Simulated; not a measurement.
C2H4OS can be A, `CSC=O`, or B, `OCC=S`.

Isolated molecules relaxed with PBE0-D4/def2-TZVP; ΔE leaves out vibrations. CCSD(T)/CBS is the MP2 limit (def2-TZVPP, def2-QZVPP) plus CCSD(T) − MP2 in def2-TZVPP, frozen cores. DFT in def2-TZVPP. Each species was taken in one conformer, which may not be the lowest.

Problem. Which is lower in electronic energy at CCSD(T)/CBS, and by how much? (Estimate.)

Solution. The calculation gave: A, by 64.6 kJ/mol.

Problem. Give E(B) − E(A) in kJ/mol with MP2/def2-TZVPP, r2SCAN-D4, PBE-D4, BLYP-D4, CCSD(T)/def2-TZVPP, CCSD(T)/def2-SVP, PBE0-D4. (An estimate is asked.)

Solution. The calculation gave: MP2/def2-TZVPP 68.7, r2SCAN-D4 80.2, PBE-D4 78.5, BLYP-D4 81.6, CCSD(T)/def2-TZVPP 65.0, CCSD(T)/def2-SVP 72.0, PBE0-D4 72.8. None reverses the order clearly.

Problem. Does the order hold for the free energy at 298.15 K (harmonic terms from PBE0-D4)? (Estimate.)

Solution. The calculation gave: Yes: G(B) − G(A) = +70.8 kJ/mol, for one conformer each.

Largest T1 diagnostic: 0.016.

From r2SCAN to r2SCAN0 (25 % exact exchange), in def2-TZVPP and without D4, E(B) − E(A) moves by −6.3 kJ/mol. In def2-TZVPP, CCSD(T) changes the Hartree–Fock value by −9.3 kJ/mol (the triples alone add +0.5 kJ/mol) and MP2 changes it by −5.5 kJ/mol.

Wall-clock times of runs on species here (8 atoms): BLYP-D4/def2-TZVPP single point (2 runs), 1.9 to 2.1 s each; PBE0-D4/def2-TZVPP single point (2 runs), 2.6 to 2.7 s each; MP2/def2-QZVPP single point (2 runs), 17 to 28 s each; PBE0-D4/def2-TZVP vibrational analysis (2 runs), 93 s to 1.7 min each. They ran on 2 threads of Arm Neoverse V1. The hosts were shared, so the times are rough. The program was a development build.
